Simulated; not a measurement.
Rock-salt VC was calculated with PBE-D3(BJ) (PAW).

From the output:

```
Crystal: 2 atoms, lattice volume = 17.444 Å³
Basis set: ecut = 520 eV, 459 PW (Γ), exchange–correlation on 48×48×48 points (8 copies of the dense FFT grid, shifted against one another)
Bands: 13, of which v1, the nominal top of the filled ones, is band 9 counted from 1 (8 counted from 0)
Symmetry: 48 space group operations
Space group: Fm-3m (ITA 225), of the structure as read, at distance tolerance 2.6e-5 Å
k-points: 328 of 10648
Functional: x = pbe(κ = 0.804, μ = 0.2195149727645171), c = pbe(β = 0.06672455060314922)
SCF iter   1: F=—  HF=-3165.156672 eV  |F-HF|=—  |Δ(HF+E_count)|=         —  Δρ=2.37e-3  dr2=1.56e-4
SCF iter   2: F=—  HF=-3165.156808 eV  |F-HF|=—  |Δ(HF+E_count)|=   1.36e-4  Δρ=1.31e-3  dr2=5.46e-5
  ...
SCF iter   5: F=—  HF=-3165.156946 eV  |F-HF|=—  |Δ(HF+E_count)|=   1.03e-9  Δρ=2.79e-6  dr2=8.04e-10
SCF iter   6: F=-3165.156946 eV  HF=-3165.156946 eV  |F-HF|=3.41e-11  |Δ(HF+E_count)|=  3.89e-10  Δρ=7.11e-7  dr2=5.80e-11
SCF 1 converged in 6 iterations: F = -3165.156946 eV  dr2 = 5.80e-11
SCF converged after 6 iterations
Free energy (F): -3165.156946 eV
Internal energy: -3165.148509 eV  (E = F + TS)
E sigma→0 (E₀):  -3165.152727 eV
Fermi energy:    17.985377 eV
--- Forces (eV/Å), atoms counted from 1 ---
  atom   1  V     -0.00000000     0.00000000    -0.00000000
  atom   2  C      0.00000000    -0.00000000     0.00000000
--- Stress (GPa, compression-positive) ---
        0.015289       0.000000       0.000000
        0.000000       0.015289      -0.000000
        0.000000       0.000000       0.015289
  P = ⅓ Tr σ = 0.0153 GPa (0.153 kbar)
```

Question: Write an input file that could have produced this run (the log leaves some choices open).

Answer: This is not unique; one that fits is 
Input:
```yaml
crystal:
  lattice:
    - [0.0, 2.0584354164, 2.0584354164]
    - [2.0584354164, 0.0, 2.0584354164]
    - [2.0584354164, 2.0584354164, 0.0]
  atoms:
    - { symbol: V, position: [0.0, 0.0, 0.0] }
    - { symbol: C, position: [0.5, 0.5, 0.5] }
basis:
  ecutwfc: 520
  ecutrho_ratio: 4
  xc_grid: 2
kpoints:
  mp_grid: { grid: [22, 22, 22] }
hamiltonian:
  xc: pbe
  dispersion: d3bj
  pseudopotentials: { kind: paw }
scf:
  occupations: { method: fermi_dirac, width: 0.05 }
  convergence: { dr2_threshold: 0.0000000002 }
output:
  forces: true
  stress: true
  eigenvalues: true
```

The program is a code for electronic structure.
